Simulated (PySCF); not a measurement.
C₄H₅O₂ (charge -1).
Atom-mapped SMILES: `[CH3:1]/[CH:2]=[CH:3]\[C:4](=[O:5])[O-:6]` (hydrogens: H7, H8, H9 on C1; H10 on C2; H11 on C3)

Structure optimised with GFN2-xTB, isolated species.

Problem. What internal coordinates does the optimisation give?

Solution. 
```json
{"bond": "C1–C2", "length (Å)": "1.496", "order": "single"}
{"bond": "C2=C3", "length (Å)": "1.325", "order": "double"}
{"bond": "C3–C4", "length (Å)": "1.548", "order": "single"}
{"bond": "C4=O5, C4–O6", "length (Å)": "1.243", "order": "double/single"}
{"bond": "C1–H7, C1–H8, C1–H9", "length (Å)": "1.091", "order": "single"}
{"bond": "C2–H10", "length (Å)": "1.094", "order": "single"}
{"bond": "C3–H11", "length (Å)": "1.087", "order": "single"}
```

Bonds in one row agree within 0.01 Å and their mean is given. Orders are formal, as drawn. A selection of angles:
```json
{"angle": "C2–C1–H7", "degrees": "110.7"}
{"angle": "C2–C1–H8", "degrees": "108.1"}
{"angle": "H7–C1–H8", "degrees": "110.1"}
{"angle": "H7–C1–H9", "degrees": "107.8"}
{"angle": "C1–C2–C3", "degrees": "124.7"}
{"angle": "C1–C2–H10", "degrees": "115.0"}
{"angle": "C3–C2–H10", "degrees": "120.3"}
{"angle": "C2–C3–C4", "degrees": "128.1"}
{"angle": "C2–C3–H11", "degrees": "119.3"}
{"angle": "C4–C3–H11", "degrees": "112.4"}
{"angle": "C3–C4–O5", "degrees": "113.4"}
{"angle": "C3–C4–O6", "degrees": "118.4"}
{"angle": "O5–C4–O6", "degrees": "128.1"}
```

Torsions: C1–C2–C3–C4 -5° (synperiplanar); C2–C3–C4–O5 -155° (antiperiplanar). The mirror-image conformer, all signs reversed, is as good.

The 3 C–C bonds span 1.325 Å (C2=C3, drawn double) to 1.548 Å (C3–C4, drawn single), a spread of 0.223 Å. C2 (alkene CH carbon) is planar (angles 124.7°, 120.3° and 115.0°, sum 360.0°, 0.00 Å off the plane of its three neighbours). C4 (carboxylate carbon) is planar (angles 128.1°, 118.4° and 113.4°, sum 360.0°, 0.00 Å off the plane of its three neighbours). Of the pairs four or more bonds apart, O6···H8 is among the closest relative to their van der Waals radii: 2.08 Å, 77 % of the sum of Bondi's values. C3 (alkene CH carbon) is planar (angles 128.1°, 119.3° and 112.4°, sum 359.8°, 0.03 Å off the plane of its three neighbours).

Point group: C1 (no symmetry element, even within 0.4 Å). Whether it is a minimum is left open (no frequencies).

The numbers are calculated, not measured.

Time and hardware: the TDDFT PBE0/def2-SVPD run behind this (11 atoms in its input) needed 55 s on one thread of Intel Xeon at 2.5 GHz, with a peak memory of 0.69 GiB. The host was shared, so the time is rough.
